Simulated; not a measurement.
`C=CCN`. Charge 0, multiplicity 1.

Z-matrix (Å, degrees):
```
C
C 1 1.493
N 1 1.460 2 110.9
H 1 1.104 2 108.2 3 -124.6
H 1 1.094 2 109.2 3 119.5
C 2 1.324 1 125.0 3 -124.3
H 2 1.090 1 115.8 3 56.6
H 3 1.013 1 110.2 2 -176.0
H 3 1.013 1 110.1 2 -58.7
H 6 1.084 2 121.7 1 -178.7
H 6 1.086 2 121.3 1 1.3
```

Problem. Give the diagnostics of a CCSD(T)/def2-TZVPP run (frozen core). (Estimate.)

Solution. The calculation gave: T1 = 0.0097, largest single amplitude 0.015, largest double 0.062, (T) share of the correlation energy 4.0 %, 9 CCSD cycles. The RHF solution is stable towards an unrestricted one. T1 lies under the customary mark of 0.02 for closed shells.
